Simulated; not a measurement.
`ClC1CO1` at its PBE0-D4/def2-TZVP geometry, where that method's forces vanish. Charge 0, multiplicity 1.

```xyz
7

Cl    1.0362   -0.7184   -1.6954
C     0.0339    0.2408   -0.6208
C    -0.2078   -0.2005    0.7415
O     0.6690    0.8850    0.4267
H    -0.6897    0.8195   -1.1848
H     0.2864   -1.1038    1.0851
H    -1.1280    0.0774    1.2477
```

What forces (eV/Å) does PBE-D4/def2-TZVPP give on these atoms in the Gaussian-basis code of the program? (Estimate.)

The program gave:
```
Cl1  0.238 -0.257 -0.310
C2  -0.224 -0.051 -0.376
C3  -0.298 -0.367  0.293
O4   0.587  0.728  0.327
H5  -0.174  0.126 -0.145
H6   0.091 -0.224  0.077
H7  -0.220  0.045  0.133
```

Wall times of runs on this molecule (7 atoms): PBE-D4/def2-TZVPP single point, 1.3 s; PBE0-D4/def2-TZVP vibrational analysis, 45 s. They ran on 4 threads (processor not recorded). The program was a development build.
